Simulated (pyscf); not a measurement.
Structures and frequencies: ωB97X-D3(BJ)/def2-SVP in PySCF. MP2 and CC: frozen core, UHF for open shells. ΔMP2 is the change of the MP2 total energy from the triple- to the quadruple-zeta basis.

SMILES: C1CN1
```xyz
8

C     -0.7648    -0.0749    -0.4476
C      0.5127     0.6070    -0.7657
N     -0.7616     1.2793    -0.9870
H     -1.0948    -0.1656     0.5936
H     -1.0772    -0.9042    -1.0941
H      1.1296     1.0216     0.0397
H      1.0824     0.2484    -1.6318
H     -1.0034     1.2706    -1.9770
```

Problem. How much does it cost (ΔH, 298 K, CCSD(T)/def2-TZVPP + ΔMP2(QZVPP)) to split cyclic C₂H₅N (SMILES C1CN1) at its C–H bond into cyclic C₂H₄N (SMILES [CH]1CN1) [doublet] + H•?

Solution. C–H to cyclic C₂H₄N (SMILES [CH]1CN1) [doublet] + H•: 442.5 kJ/mol. cyclic C₂H₅N (SMILES C1CN1) lies 79.5 kJ/mol over its isomer H₃C–CH=NH, and others may lie lower still (electronic energy, ωB97M-D3(BJ)). Other isomers of cyclic C₂H₄N (SMILES [CH]1CN1) [doublet] were not searched in full and may lie lower. The CCSD(T) − MP2 part came from the unnamed code, without density fitting, on the same reference.
